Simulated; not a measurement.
System: cubic perovskite KNbO3 (cubic high-temperature phase). Method: r²SCAN (PAW).

Numerical settings: plane-wave cutoff 560 eV, 8×8×8 k mesh, Fermi–Dirac smearing 0.01 eV, no spin polarisation, scalar-relativistic PAW data made under PBE.

The cell has the measured lattice: a = b = c = 4.020 Å, α = β = γ = 90.00°.

Question: Predict the band gap and smallest direct gap on the k points sampled.

Answer: 
* **band gap**: 1.90 eV
* **smallest direct gap on the k points sampled**: 2.59 eV

Note: held by symmetry at 0 K, a high-temperature phase can be a saddle point; cell and atoms aren't relaxed at this level (pressure -3.3 GPa).

Spin–orbit coupling is not included.

The computed numbers hold no vibrational or temperature effects.

The program is a quantum-chemistry and plane-wave code.
